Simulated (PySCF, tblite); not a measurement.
# C₃H₈O₂: changes of charge

What do calculations give for the changes of charge of C₃H₈O₂ (`COCCO`)?

Computed with tblite 0.8.0 and PySCF 2.14.0 and routines of our own; the level stands in each step. Atoms count from 0.

### 1 The starting structure

13 atoms, charge 0, multiplicity 1; geometry from: start built from the parent or by distance geometry.

### 2 Relaxing the molecule with GFN2-xTB

What the job is given:

```
{"job": {"kind": "relax", "xc": "GFN2-xTB", "basis": "xTB"}, "charge": 0, "multiplicity": 1}
C      1.899900     0.286100     0.540500
O      0.458100     0.230900     0.649200
C     -0.113600    -0.379100    -0.483400
C     -1.642900    -0.386300    -0.292900
O     -2.131400     0.925800    -0.094800
H      2.297400    -0.712300     0.430500
H      2.288400     0.754500     1.442200
H      2.172600     0.921900    -0.306500
H      0.120300     0.234000    -1.363500
H      0.242400    -1.390800    -0.619300
H     -2.156300    -0.856000    -1.135300
H     -1.904200    -0.968300     0.632300
H     -1.539600     1.340700     0.565400
```

Started as:

```bash
OMP_NUM_THREADS=1 python redox_run.py task.json out
```

This one command runs all jobs of the session in turn.

The program printed:

```text
step      E/eV     max force
  0    -506.40286    1.299
  1    -506.46227    0.456
  2    -506.47220    0.360
  3    -506.48119    0.240
  4    -506.48746    0.148
  5    -506.48961    0.149
  6    -506.49102    0.130
  7    -506.49233    0.099
  8    -506.49330    0.079
  9    -506.49376    0.050
 10    -506.49402    0.044
 11    -506.49429    0.047
 12    -506.49455    0.048
 13    -506.49474    0.047
 14    -506.49490    0.039
 15    -506.49506    0.040
 16    -506.49524    0.037
 17    -506.49536    0.028
 18    -506.49542    0.025
 19    -506.49546    0.023
 20    -506.49551    0.023
 21    -506.49556    0.020
 22    -506.49560    0.016
 23    -506.49563    0.015
 24    -506.49565    0.014
 25    -506.49568    0.014
 26    -506.49570    0.013
 27    -506.49571    0.010
```

Along the way:

```csv
step,energy from step 0 (eV),largest force (eV/Å)
0,0.0000,1.2994
1,-0.0594,0.4557
2,-0.0693,0.3601
3,-0.0783,0.2397
4,-0.0846,0.1476
5,-0.0868,0.1491
6,-0.0882,0.1297
7,-0.0895,0.0990
8,-0.0904,0.0793
9,-0.0909,0.0503
10,-0.0912,0.0441
11,-0.0914,0.0471
12,-0.0917,0.0480
13,-0.0919,0.0471
14,-0.0920,0.0392
15,-0.0922,0.0400
16,-0.0924,0.0368
17,-0.0925,0.0275
18,-0.0926,0.0248
19,-0.0926,0.0226
20,-0.0927,0.0229
21,-0.0927,0.0199
22,-0.0927,0.0163
23,-0.0928,0.0149
24,-0.0928,0.0141
25,-0.0928,0.0136
26,-0.0928,0.0128
27,-0.0928,0.0099
```

Close pairs (by a distance rule), those that changed most:

```csv
bond,before (Å),after (Å),change (Å)
C0–O1,1.447,1.403,-0.044
C3–H11,1.124,1.099,-0.025
C2–H9,1.081,1.100,+0.019
C0–H5,1.080,1.097,+0.017
O4–H12,0.979,0.966,-0.013
C2–C3,1.541,1.528,-0.013
C3–O4,1.414,1.402,-0.012
O1–C2,1.408,1.412,+0.005
```

The final coordinates are the input of the step that follows.

### 3 Vibrational analysis with GFN2-xTB

What the job is given:

```
{"job": {"kind": "ir", "xc": "GFN2-xTB", "basis": "xTB"}, "charge": 0, "multiplicity": 1}
C      1.880624     0.288483     0.541750
O      0.484641     0.197718     0.645626
C     -0.123552    -0.377023    -0.492184
C     -1.633458    -0.375182    -0.255151
O     -2.130838     0.927560    -0.109968
H      2.335818    -0.703279     0.430689
H      2.231105     0.747960     1.463565
H      2.177563     0.909332    -0.312873
H      0.117098     0.214882    -1.388150
H      0.234887    -1.405838    -0.643312
H     -2.147150    -0.814694    -1.112644
H     -1.850445    -0.973324     0.641127
H     -1.585069     1.364378     0.556070
```

The program printed:

```text
mode    cm-1     km/mol
  1      88.8      0.95
  2     111.2      8.36
  3     222.8      3.34
  4     253.0      7.17
  5     355.9      7.49
  6     434.1    182.54
  7     523.7      6.99
  8     855.8     15.58
  9     929.1     14.12
 10    1018.1     27.16
 11    1073.5     68.37
 12    1103.6     59.42
 13    1126.8     67.84
 14    1139.0      1.61
 15    1142.6      3.98
 16    1203.4     19.53
 17    1216.8     36.24
 18    1311.8     12.41
 19    1327.0     44.48
 20    1355.4     44.98
 21    1408.5      0.51
 22    1461.4      0.92
 23    1468.6      6.15
 24    1477.2      4.59
 25    1491.4      2.19
 26    2859.9     40.22
 27    2884.3     51.82
 28    2892.6     76.39
 29    2898.5     65.63
 30    2922.0     58.31
 31    2987.7     29.51
 32    3031.5     19.20
 33    3522.9     22.91
ZPE 287.695  H(298)-E 307.251  G(298)-E 209.881 kJ/mol  S 326.58 J/(mol K)
```

The strongest bands and the atoms that carry them (share of the mass-weighted mode):

```csv
cm⁻¹,km/mol,atoms
434,182.5,"H12 80 %, O4 11 %"
1074,68.4,"C3 27 %, C2 19 %, H10 12 %, H8 10 %"
1104,59.4,"C3 17 %, O1 16 %, O4 12 %, C2 11 %"
1127,67.8,"O1 31 %, C0 17 %, C2 15 %, C3 12 %"
2884,51.8,"H9 41 %, H11 40 %, H8 13 %"
2893,76.4,"H11 46 %, H8 34 %, H9 13 %"
2898,65.6,"H7 54 %, H5 37 %"
2922,58.3,"H5 56 %, H7 39 %"
```

### 4 Optimising the geometry at PBE0-D3(BJ)/def2-SVP

Settings changed since step 3:

```diff
@@ -1,2 +1,2 @@
-{"job": {"kind": "ir", "xc": "GFN2-xTB", "basis": "xTB"}, "charge": 0, "multiplicity": 1}
+{"job": {"xc": "PBE0", "basis": "def2-SVP", "d3": "d3bj", "grid": 1, "kind": "geom"}, "charge": 0, "multiplicity": 1}
 C      1.880624     0.288483     0.541750
```

The program printed:

```text
step   0  E = -269.05555121  max force = 0.015706
step   1  E = -269.05666755  max force = 0.004117
step   2  E = -269.05680031  max force = 0.001700
step   3  E = -269.05680717  max force = 0.000893
step   4  E = -269.05680347  max force = 0.000786
step   5  E = -269.05680893  max force = 0.000180
optimisation converged
```

Wall time 22 s (1 thread of Arm Neoverse V1, shared host); peak memory 0.45 GiB.

The steps of the relaxation:

```csv
step,energy from step 0 (eV),largest force component (eV/Å)
0,0.0000,0.8076
1,-0.0304,0.2117
2,-0.0340,0.0874
3,-0.0342,0.0459
4,-0.0341,0.0404
5,-0.0342,0.0093
```

Distances of close pairs at the start and the end, largest changes first:

```csv
bond,before (Å),after (Å),change (Å)
C2–C3,1.528,1.512,-0.017
C0–H6,1.088,1.099,+0.011
C0–H5,1.097,1.108,+0.011
O1–C2,1.412,1.402,-0.011
C0–H7,1.097,1.108,+0.011
C3–H11,1.099,1.110,+0.011
C2–H9,1.100,1.110,+0.010
C3–H10,1.092,1.102,+0.010
```

The next job starts from the end point, and lists it.

```csv
at the end point,value
point group (found at 0.08 Å tolerance),C1
"rotational constants (GHz, main isotopes)","12.822, 2.855, 2.542"
dipole moment (D),2.39
```

### 5 Harmonic vibrations (C₃H₈O₂): PBE0-D3(BJ)/def2-SVP

What the job is given:

```
{"job": {"xc": "PBE0", "basis": "def2-SVP", "d3": "d3bj", "grid": 2, "kind": "hessian"}, "charge": 0, "multiplicity": 1}
C      1.880148     0.124069     0.476548
O      0.494802     0.122921     0.625148
C     -0.199062    -0.419009    -0.465608
C     -1.668906    -0.178308    -0.206653
O     -1.927800     1.183172    -0.034217
H      2.284810    -0.901619     0.369373
H      2.317906     0.577667     1.376785
H      2.201386     0.710544    -0.406792
H      0.104988     0.088798    -1.404001
H      0.013896    -1.501769    -0.581188
H     -2.260358    -0.537673    -1.063678
H     -1.974012    -0.774021     0.678511
H     -1.258002     1.491738     0.590015
```

The program printed:

```text
coarse grid: 10392 points
cycle   1  E = -268.9095477362  dE =  5.039e-01  |g| = 7.186e-01  |ddm| = 3.398e+00
cycle   2  E = -268.8188497322  dE =  9.070e-02  |g| = 1.005e+00  |ddm| = 1.523e+00
cycle   3  E = -269.0067085793  dE = -1.879e-01  |g| = 6.103e-02  |ddm| = 9.534e-01
cycle   4  E = -269.0073335478  dE = -6.250e-04  |g| = 2.623e-02  |ddm| = 6.429e-02
cycle   5  E = -269.0074731796  dE = -1.396e-04  |g| = 7.796e-03  |ddm| = 2.652e-02
cycle   6  E = -269.0074831537  dE = -9.974e-06  |g| = 2.299e-03  |ddm| = 7.389e-03
final grid: 99016 points
cycle   7  E = -269.0568009910  dE = -2.044e-05  |g| = 1.023e-02  |ddm| = 2.170e-02
cycle   8  E = -269.0567812439  dE =  1.975e-05  |g| = 1.464e-02  |ddm| = 1.726e-02
cycle   9  E = -269.0568207313  dE = -3.949e-05  |g| = 7.646e-04  |ddm| = 1.056e-02
cycle  10  E = -269.0568208742  dE = -1.428e-07  |g| = 1.124e-04  |ddm| = 9.121e-04
cycle  11  E = -269.0568208764  dE = -2.251e-09  |g| = 5.709e-05  |ddm| = 1.401e-04
cycle  12  E = -269.0568208770  dE = -5.817e-10  |g| = 1.277e-05  |ddm| = 5.375e-05
cycle  13  E = -269.0568208770  dE = -3.160e-11  |g| = 1.064e-06  |ddm| = 1.047e-05
converged SCF energy = -269.0568208770

mode    cm-1
  1      96.1
  2     151.9
  3     231.9
  4     281.1
  5     378.8
  6     481.3
  7     562.3
  8     865.5
  9     933.3
 10    1063.4
 11    1117.3
 12    1156.6
 13    1184.6
 14    1197.9
 15    1239.4
 16    1265.7
 17    1272.6
 18    1380.4
 19    1396.9
 20    1448.6
 21    1458.9
 22    1463.8
 23    1476.7
 24    1484.8
 25    1504.2
 26    2985.3
 27    2996.5
 28    3000.7
 29    3041.8
 30    3062.0
 31    3117.7
 32    3159.1
 33    3837.4
ZPE 300.829  H(298)-E 319.656  G(298)-E 223.828 kJ/mol  S 321.41 J/(mol K)
```

Run time: 2.8 min. Hardware: 1 thread of Arm Neoverse V1, shared host; peak memory 1.6 GiB.

Zero-point energy 300.83 kJ/mol (xTB gave 287.69).

### 6 Single point (C3H8O2): wB97X-D3(BJ)/ma-def2-TZVP

Geometry: PBE0-D3(BJ)/def2-SVP.

Settings changed since step 5:

```diff
@@ -1,2 +1,2 @@
-{"job": {"xc": "PBE0", "basis": "def2-SVP", "d3": "d3bj", "grid": 2, "kind": "hessian"}, "charge": 0, "multiplicity": 1}
+{"job": {"kind": "sp", "xc": "wB97X", "basis": "ma-def2-TZVP", "d3": "d3bj", "grid": 2}, "charge": 0, "multiplicity": 1}
 C      1.880148     0.124069     0.476548
```

The program printed:

```text
coarse grid: 10392 points
cycle   1  E = -269.6576554137  dE =  6.822e-01  |g| = 7.659e-01  |ddm| = 2.347e+00
cycle   2  E = -269.6553198600  dE =  2.336e-03  |g| = 8.281e-01  |ddm| = 9.396e-01
cycle   3  E = -269.7656900934  dE = -1.104e-01  |g| = 4.414e-02  |ddm| = 4.329e-01
cycle   4  E = -269.7661042645  dE = -4.142e-04  |g| = 1.311e-02  |ddm| = 5.089e-02
cycle   5  E = -269.7661439705  dE = -3.971e-05  |g| = 6.268e-03  |ddm| = 1.889e-02
cycle   6  E = -269.7661514440  dE = -7.474e-06  |g| = 1.572e-03  |ddm| = 5.684e-03
final grid: 99016 points
cycle   7  E = -269.7613547208  dE = -5.393e-05  |g| = 6.749e-03  |ddm| = 3.922e-02
cycle   8  E = -269.7613541488  dE =  5.720e-07  |g| = 7.048e-03  |ddm| = 6.992e-03
cycle   9  E = -269.7613618254  dE = -7.677e-06  |g| = 4.244e-04  |ddm| = 3.206e-03
cycle  10  E = -269.7613618578  dE = -3.239e-08  |g| = 1.854e-04  |ddm| = 5.662e-04
cycle  11  E = -269.7613618659  dE = -8.070e-09  |g| = 3.289e-05  |ddm| = 1.856e-04
converged SCF energy = -269.7613618659
```

Wall time 9.8 s (1 thread of Arm Neoverse V1, shared host); peak memory 0.7 GiB.

### 7 Single point (C₃H₈O₂+ (doublet)): wB97X-D3(BJ)/ma-def2-TZVP

Geometry: PBE0-D3(BJ)/def2-SVP, that of another charge or spin state.

Settings changed since step 6:

```diff
@@ -1,2 +1,2 @@
-{"job": {"kind": "sp", "xc": "wB97X", "basis": "ma-def2-TZVP", "d3": "d3bj", "grid": 2}, "charge": 0, "multiplicity": 1}
+{"job": {"kind": "sp", "xc": "wB97X", "basis": "ma-def2-TZVP", "d3": "d3bj", "grid": 2}, "charge": 1, "multiplicity": 2}
 C      1.880148     0.124069     0.476548
```

The program printed:

```text
final grid: 99016 points
cycle   1  E = -269.3821929420  dE = -4.877e-11  |g| = 5.612e-05  |ddm| = 7.528e-05
converged SCF energy = -269.3821929420
```

It took 1.7 min on 1 thread of Arm Neoverse V1, shared host; peak memory 0.81 GiB.

### 8 Relaxing the molecule with GFN2-xTB

This step treats C₃H₈O₂+ (doublet), labelled `C[O+]CCO` (the label fixes atoms and charge, not where charge and spin sit).

What the job is given:

```
{"job": {"kind": "relax", "xc": "GFN2-xTB", "basis": "xTB"}, "charge": 1, "multiplicity": 2}
C      1.896400     0.118000     0.471300
O      0.484100     0.131600     0.602100
C     -0.181600    -0.426600    -0.462400
C     -1.671400    -0.163700    -0.227300
O     -1.931000     1.179300    -0.022900
H      2.273800    -0.903300     0.360600
H      2.318300     0.583500     1.365800
H      2.212800     0.719600    -0.401800
H      0.114000     0.082000    -1.405200
H      0.004500    -1.504400    -0.575900
H     -2.267300    -0.541600    -1.070500
H     -1.982500    -0.780700     0.678400
H     -1.269200     1.494100     0.606600
```

The program printed:

```text
step      E/eV     max force
  0    -492.31594    1.645
  1    -492.37190    0.505
  2    -492.39370    0.385
  3    -492.41248    0.457
  4    -492.43248    0.413
  5    -492.44649    0.392
  6    -492.45984    0.296
  7    -492.47338    0.322
  8    -492.48827    0.386
  9    -492.50167    0.375
 10    -492.51199    0.311
 11    -492.51928    0.259
 12    -492.52645    0.310
 13    -492.53593    0.305
 14    -492.54547    0.284
 15    -492.55238    0.232
 16    -492.55906    0.215
 17    -492.56393    0.242
 18    -492.56741    0.242
 19    -492.57158    0.203
 20    -492.57614    0.185
 21    -492.58076    0.208
 22    -492.58477    0.144
 23    -492.58781    0.114
 24    -492.59006    0.093
 25    -492.59170    0.129
 26    -492.59276    0.157
 27    -492.59363    0.116
 28    -492.59450    0.073
 29    -492.59544    0.068
 30    -492.59638    0.078
 31    -492.59759    0.084
 32    -492.59889    0.080
 33    -492.60025    0.093
 34    -492.60164    0.092
 35    -492.60301    0.094
 36    -492.60399    0.069
 37    -492.60447    0.048
 38    -492.60471    0.046
 39    -492.60494    0.039
 40    -492.60521    0.050
 41    -492.60547    0.048
 42    -492.60573    0.044
 43    -492.60599    0.046
 44    -492.60634    0.048
 45    -492.60679    0.059
 46    -492.60739    0.077
 47    -492.60834    0.095
 48    -492.61009    0.135
 49    -492.61267    0.259
 50    -492.61565    0.154
 51    -492.61927    0.142
 52    -492.62335    0.136
 53    -492.62598    0.179
 54    -492.62896    0.238
 55    -492.62762    0.403
 56    -492.63734    0.188
 57    -492.64097    0.149
 58    -492.64692    0.272
 59    -492.65233    0.182
 60    -492.65597    0.177
 61    -492.65756    0.333
 62    -492.67007    0.222
 63    -492.67876    0.209
 64    -492.69478    0.451
 65    -492.70687    0.221
 66    -492.71383    0.227
 67    -492.72003    0.199
 68    -492.72451    0.181
 69    -492.73100    0.191
 70    -492.73618    0.163
 71    -492.73975    0.183
 72    -492.74173    0.107
 73    -492.74270    0.059
 74    -492.74324    0.057
 75    -492.74372    0.041
 76    -492.74466    0.069
 77    -492.74527    0.083
 78    -492.74595    0.071
 79    -492.74641    0.062
 80    -492.74674    0.051
 81    -492.74713    0.054
 82    -492.74756    0.055
 83    -492.74809    0.063
 84    -492.74887    0.064
 85    -492.75011    0.082
 86    -492.75182    0.109
 87    -492.75340    0.097
 88    -492.75423    0.066
 89    -492.75450    0.037
 90    -492.75464    0.031
 91    -492.75472    0.017
 92    -492.75477    0.012
 93    -492.75479    0.009
```

Relaxation path: (not every step is listed)

```csv
step,energy from step 0 (eV),largest force (eV/Å)
0,0.0000,1.6450
1,-0.0560,0.5047
2,-0.0778,0.3852
3,-0.0965,0.4570
4,-0.1165,0.4134
5,-0.1305,0.3921
6,-0.1439,0.2957
7,-0.1574,0.3223
8,-0.1723,0.3863
16,-0.2431,0.2146
24,-0.2741,0.0928
32,-0.2829,0.0797
40,-0.2893,0.0501
48,-0.2942,0.1345
56,-0.3214,0.1878
64,-0.3788,0.4507
72,-0.4258,0.1068
80,-0.4308,0.0510
88,-0.4383,0.0664
89,-0.4386,0.0367
90,-0.4387,0.0306
91,-0.4388,0.0173
92,-0.4388,0.0117
93,-0.4389,0.0094
```

Close pairs (by a distance rule), those that changed most:

```csv
bond,before (Å),after (Å),change (Å)
C2–C3,1.531,1.633,+0.102
C3–H11,1.139,1.097,-0.042
C3–O4,1.383,1.348,-0.035
C0–O1,1.418,1.392,-0.027
O1–C2,1.374,1.353,-0.021
C2–H8,1.111,1.096,-0.016
C0–H7,1.106,1.100,-0.006
C0–H6,1.093,1.099,+0.006
```

The end geometry stands in the next job.

(Part 1 of 3 ends here.)
